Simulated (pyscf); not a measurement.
This saddle point was located with ωB97X-D3(BJ)/def2-SVP in PySCF.

```xyz
10

O      1.3990    -1.1783     0.1864
H     -0.2628    -0.5332     1.0935
H      2.2520    -1.3058     0.6292
H      1.4127    -1.8077    -0.5508
C     -0.9436     0.4206     1.1717
C      0.0388     0.8689     0.2829
H     -0.8954     0.7446     2.2184
H     -1.9229     0.1298     0.7728
H      0.9643     1.3386     0.6381
H     -0.0582     0.7269    -0.8006
```
Charge +1, spin multiplicity 1.

Surface: singlet, charge 1. Lowest wavenumbers (cm⁻¹): 437i, 212, 215, 326, 362.

Name the species on either side of this saddle.

H₃C–CH₂–OH₂⁺ ⇌ hydronium (H₃O⁺) + ethylene (H₂C=CH₂), an elimination read from left to right: C–O, C–H broken and H–O formed. At CCSD(T)/def2-TZVPP + ΔMP2(QZVPP) it lies +1.10 eV from the left side and -0.40 eV from the right (each side as separated species at their lowest minima found). On the reactant side the descent stops at a less stable arrangement of the same ion (not checked to be a minimum), 0.19 eV over the lowest minimum found and 0.90 eV under the saddle at ωB97X-D3(BJ). On the product side the descent ends in a bound adduct, 0.97 eV under the separated species and 0.35 eV under the saddle at ωB97X-D3(BJ)/def2-TZVP. At CCSD(T) the saddle lies under the separated products, which points to a path from their complex (located at ωB97X-D3(BJ) alone), and parting the products costs more than the saddle. This is the saddle that the search found; another between the same sides may lie lower. The CCSD(T) − MP2 part came from the unnamed code, without density fitting, on the same reference.
